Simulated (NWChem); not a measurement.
**C2H4FO (SMILES [O]CCF) at 3 levels**

Wanted: a comparison of 3 runs (UHF/def2-SVP, UPBE0/def2-SVP, UM06-2X/6-311G**) of C2H4FO. 

The calculation is run with NWChem 7.3.0.

## Step 1: The structure to begin with

The species is C2H4FO (8 atoms), meant as a doublet with charge 0. As SMILES, `[O]CCF`. Geometry: relaxed at PBE0-D4/def2-TZVP. This is one conformer, not always the lowest.

Bond lengths: O1–C2 1.356 Å, C2–C3 1.510 Å, C3–F4 1.380 Å, C2–H5 1.108 Å, C2–H6 1.105 Å, C3–H7 1.094 Å, C3–H8 1.095 Å. Some angles: O1–C2–C3 115.7°, C2–C3–F4 109.8°, O1–C2–H5 107.0°, O1–C2–H6 109.1°, C3–C2–H5 109.9°, C3–C2–H6 110.7°, C2–C3–H7 110.3°, C2–C3–H8 110.7°, F4–C3–H7 108.2°, F4–C3–H8 108.1°.

## Step 2: Energy and forces at UHF/def2-SVP (run 1)

Input file work.nw:

```
start work
title "C2H4FO"
memory 2200 mb

geometry noautosym nocenter noautoz
   O    -1.112700    1.381900   -0.100600
   C     0.022800    0.703900    0.201100
   C     0.021100   -0.764600   -0.150900
   F     0.108000   -0.917200   -1.519200
   H     0.196200    0.830100    1.288200
   H     0.884800    1.215700   -0.264500
   H    -0.906900   -1.234800    0.187000
   H     0.879000   -1.272100    0.303300
end

basis spherical bse
   * library def2-SVP
end

scf
   nopen 1
   uhf
   thresh 1e-08
   maxiter 80
   noprint "final vectors analysis"
end

task scf gradient
```

Launch:

```sh
nwchem work.nw > work.out
```

Log:

```text
[...]
  functions       =    76
[...]
  wavefunction    = UHF
[...]
         Total SCF energy =   -252.109265940151
      One electron energy =   -588.068949953193
      Two electron energy =    214.558944811680
 Nuclear repulsion energy =    121.400739201363
                       Sz =      0.5000
                 Sz(Sz+1) =      0.7500
                      S^2 =      0.7578
[...]
                         UHF ENERGY GRADIENTS
    atom               coordinates                        gradient
                 x          y          z           x          y          z
   1 O      -2.102698   2.611412  -0.190106    0.009204  -0.002874   0.003608
   2 C       0.043086   1.330178   0.380024   -0.020600  -0.001664  -0.010068
   3 C       0.039873  -1.444884  -0.285160    0.001084   0.001735   0.011742
   4 F       0.204090  -1.733257  -2.870872    0.001195  -0.001504  -0.014622
   5 H       0.370764   1.568662   2.434345    0.003589   0.002662   0.005695
   6 H       1.672030   2.297340  -0.499833    0.005612   0.004214   0.000446
   7 H      -1.713792  -2.333434   0.353379   -0.003116  -0.000594   0.001299
   8 H       1.661069  -2.403920   0.573154    0.003030  -0.001975   0.001900
[...]
```

It took 27 s on 1 thread of AMD EPYC 9R45 (Zen 5), shared host; peak memory 0.1 GiB.

## Step 3: Energy and forces at UPBE0/def2-SVP (run 2)

Input file c2h4fo.nw:

```
START c2h4fo
TITLE "C2H4FO"
memory 2200 mb

GEOMETRY units angstrom noautosym nocenter noautoz
  O     -1.112700     1.381900    -0.100600
  C      0.022800     0.703900     0.201100
  C      0.021100    -0.764600    -0.150900
  F      0.108000    -0.917200    -1.519200
  H      0.196200     0.830100     1.288200
  H      0.884800     1.215700    -0.264500
  H     -0.906900    -1.234800     0.187000
  H      0.879000    -1.272100     0.303300
END

BASIS spherical bse
  O library def2-SVP
  C library def2-SVP
  F library def2-SVP
  H library def2-SVP
END

DFT
  xc pbe0
  mult 2
  grid xfine
  convergence energy 1e-08
  maxiter 100
  mulliken
  print medium
END

TASK dft gradient
```

Launch:

```sh
nwchem c2h4fo.nw > c2h4fo.out
```

Log:

```text
[...]
          Wavefunction type:  spin polarized.
          No. of atoms     :     8
          No. of electrons :    33
[...]
          Charge           :     0
          Spin multiplicity:     2
[...]
          AO basis - number of functions:    76
[...]
              XC Information
              --------------
                         PBE0 Method XC Functional
                     Hartree-Fock (Exact) Exchange  0.250
          PerdewBurkeErnzerhof Exchange Functional  0.750
            Perdew 1991 LDA Correlation Functional  1.000 local
           PerdewBurkeErnz. Correlation Functional  1.000 non-local
[...]
 d= 0,ls=0.0,diis     1   -253.0000893582 -3.74D+02  1.03D-02  1.96D-01     2.2
[...]
 d= 0,ls=0.0,diis    20   -253.1351934285 -1.44D-09  1.23D-07  6.16D-11    42.9
[...]
         Total DFT energy =     -253.135193428451
      One electron energy =     -588.419499440554
           Coulomb energy =      244.970308366197
    Exchange-Corr. energy =      -31.086741555458
 Nuclear repulsion energy =      121.400739201363
[...]
      Total Density - Mulliken Population Analysis
     ---------------------------------------------
    Atom       Charge   Shell Charges
 -----------   ------   -------------------------------------------------------
    1 O    8     8.23   1.99  1.13  0.77  2.72  1.60  0.01
    2 C    6     5.94   1.99  0.92  0.14  2.10  0.73  0.07
    3 C    6     5.75   1.99  0.92  0.12  2.03  0.62  0.07
    4 F    9     9.29   1.99  1.13  0.81  3.34  2.01  0.01
    5 H    1     0.93   0.73  0.18  0.02
    6 H    1     0.93   0.73  0.17  0.02
    7 H    1     0.96   0.75  0.18  0.02
    8 H    1     0.97   0.76  0.19  0.02
[...]
      <S2> =      0.7533 (Exact =     0.7500)
[...]
  wavefunction    = open shell
                         DFT ENERGY GRADIENTS
    atom               coordinates                        gradient
                 x          y          z           x          y          z
   1 O      -2.102698   2.611412  -0.190106   -0.000891   0.000632  -0.000330
   2 C       0.043086   1.330178   0.380024    0.007594   0.000659   0.002080
   3 C       0.039873  -1.444884  -0.285160   -0.002142  -0.002564   0.012476
   4 F       0.204090  -1.733257  -2.870872    0.000428  -0.001107  -0.004601
   5 H       0.370764   1.568662   2.434345   -0.001102  -0.000806  -0.004593
   6 H       1.672030   2.297340  -0.499833   -0.004661  -0.001628   0.001844
   7 H      -1.713792  -2.333434   0.353379    0.004817   0.002127  -0.003309
   8 H       1.661069  -2.403920   0.573154   -0.004043   0.002687  -0.003568
[...]
```

It took 47 s on 1 thread of AMD EPYC 9R45 (Zen 5), shared host; peak memory 0.14 GiB.

## Step 4: Energy and gradient at UM06-2X/6-311G(d,p) (run 3)

Input file c2h4fo.nw:

```
start c2h4fo
memory 2200 mb
geometry noautosym nocenter noautoz
  O    -1.112700    1.381900   -0.100600
  C     0.022800    0.703900    0.201100
  C     0.021100   -0.764600   -0.150900
  F     0.108000   -0.917200   -1.519200
  H     0.196200    0.830100    1.288200
  H     0.884800    1.215700   -0.264500
  H    -0.906900   -1.234800    0.187000
  H     0.879000   -1.272100    0.303300
end
basis "ao basis" spherical bse
  * library 6-311G**
end
dft
  xc m06-2x
  mult 2
  grid fine
  convergence energy 1e-08
  maxiter 100
  mulliken
  print medium
end
task dft gradient
```

Launch:

```sh
nwchem c2h4fo.nw > c2h4fo.out
```

Log:

```text
[...]
          Wavefunction type:  spin polarized.
          No. of atoms     :     8
          No. of electrons :    33
[...]
          Charge           :     0
          Spin multiplicity:     2
[...]
          AO basis - number of functions:    96
[...]
              XC Information
              --------------
                       M06-2X Method XC Functional
                     Hartree-Fock (Exact) Exchange  0.540
                        M06-2X Exchange Functional  1.000
                      M06-2X Correlation Potential  1.000
[...]
 d= 0,ls=0.0,diis     1   -253.4181705600 -3.75D+02  5.10D-03  2.42D-01     1.7
[...]
 d= 0,ls=0.0,diis    23   -253.5642268984 -1.61D-11  1.34D-07  1.96D-10    34.9
[...]
         Total DFT energy =     -253.564226898360
      One electron energy =     -588.706613895438
           Coulomb energy =      245.046353378869
    Exchange-Corr. energy =      -31.304705583155
 Nuclear repulsion energy =      121.400739201363
[...]
      Total Density - Mulliken Population Analysis
     ---------------------------------------------
    Atom       Charge   Shell Charges
 -----------   ------   -------------------------------------------------------
    1 O    8     8.21   1.09  0.91  0.93  1.04  1.91  0.88  1.44  0.01
    2 C    6     6.14   1.11  0.89  0.62  0.75  1.56  0.43  0.69  0.10
    3 C    6     5.94   1.11  0.89  0.60  0.76  1.51  0.39  0.58  0.10
    4 F    9     9.28   1.08  0.92  1.17  1.08  2.33  0.88  1.81  0.00
    5 H    1     0.84   0.27  0.46  0.09  0.02
    6 H    1     0.83   0.27  0.45  0.09  0.02
    7 H    1     0.87   0.28  0.48  0.10  0.02
    8 H    1     0.88   0.28  0.49  0.10  0.02
[...]
      <S2> =      0.7534 (Exact =     0.7500)
[...]
  wavefunction    = open shell
                         DFT ENERGY GRADIENTS
    atom               coordinates                        gradient
                 x          y          z           x          y          z
   1 O      -2.102698   2.611412  -0.190106    0.006522  -0.002436   0.002367
   2 C       0.043086   1.330178   0.380024   -0.009519  -0.000453  -0.004494
   3 C       0.039873  -1.444884  -0.285160    0.000498   0.004041  -0.001707
   4 F       0.204090  -1.733257  -2.870872    0.000040  -0.000922   0.001434
   5 H       0.370764   1.568662   2.434345    0.000932   0.000304   0.001138
   6 H       1.672030   2.297340  -0.499833    0.001304   0.001142   0.000477
   7 H      -1.713792  -2.333434   0.353379   -0.000548  -0.000922   0.000243
   8 H       1.661069  -2.403920   0.573154    0.000770  -0.000754   0.000542
[...]
```

Run time: 40 s. Hardware: 1 thread of AMD EPYC 9R45 (Zen 5), shared host; peak memory 0.12 GiB.

## Step 5: Overview of the runs

```csv
run,level,iteration cap,module,energy (Eh),dipole moment (D),⟨S²⟩,largest force (eV/Å),wall time
1,UHF/def2-SVP,80,scf,-252.109266,2.97,0.758,1.182,27 s
2,UPBE0/def2-SVP,100,dft,-253.135193,2.74,0.753,0.664,47 s
3,UM06-2X/6-311G**,100,dft,-253.564227,2.83,0.753,0.542,40 s
```

## Step 6: Summary of results

| quantity | value |
| --- | --- |
| run 3: total energy | -253.56423 Eh |
| run 3: dipole moment | 2.83 D |
| run 3: HOMO energy (highest over α and β) | -9.46 eV |
| run 3: LUMO energy (lowest over α and β) | -2.20 eV |
| run 3: ⟨S²⟩ | 0.753 |
| run 3: largest force on an atom | 0.542 eV/Å |

What this shows: The dipole moment (its size) runs from 2.74 D (UPBE0/def2-SVP) to 2.97 D (UHF/def2-SVP). Totals of different functionals can't be ranked against each other. All runs together took 1.9 min, the longest 47 s.
